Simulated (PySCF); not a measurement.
# C4H9NO: the cost of one run

Computed with PySCF 2.14.0, with density-fitted response routines of our own, on a single molecule, in the gas phase or a continuum. Atoms are numbered from 0 throughout.

**1. The starting structure**

15 atoms, charge 0, multiplicity 1; geometry from: GFN2-xTB. The atoms were then displaced at random by about 0.01 Å, so the start is not that level's minimum.

Bonds of the start (Å): C0–C1 1.54, C1–C2 1.54, C1–C3 1.55, C3–N4 1.33, C3–O5 1.22, C0–H6 1.09, C0–H7 1.09, C0–H8 1.05, C1–H9 1.09, C2–H10 1.07, C2–H11 1.10, C2–H12 1.09, N4–H13 1.01, N4–H14 1.00.

**2. Geometry optimisation at PBE0-D3(BJ)/def2-SVP**

Job settings and geometry (Å):

```
{"job": {"xc": "PBE0", "basis": "def2-SVP", "d3": "d3bj", "grid": 1, "shake": 0.01, "kind": "geom"}, "charge": 0, "multiplicity": 1}
C     -0.708060    -1.321630     0.096590
C     -0.073390     0.052020    -0.191970
C     -1.138490     1.128150    -0.460080
C      0.802960     0.433750     1.025920
N      2.016900    -0.100580     1.012640
O      0.362750     1.112850     1.944150
H     -1.367580    -1.217470     0.961640
H     -1.312940    -1.598710    -0.766090
H      0.015250    -2.059060     0.307330
H      0.587390    -0.041280    -1.050560
H     -1.812930     0.809160    -1.223980
H     -0.638820     2.061480    -0.749590
H     -1.707070     1.329450     0.450910
H      2.601240     0.071110     1.823300
H      2.357460    -0.676640     0.272940
```

Started as:

```sh
OMP_NUM_THREADS=1 python probes_run.py task.json out
```

One launch serves the whole session: the jobs run in the order shown.

**Question.** How long does this first job take on 1 thread of Arm Neoverse V2, shared host, and how much memory does it need?

About 68 s, with a peak of 0.51 GiB.
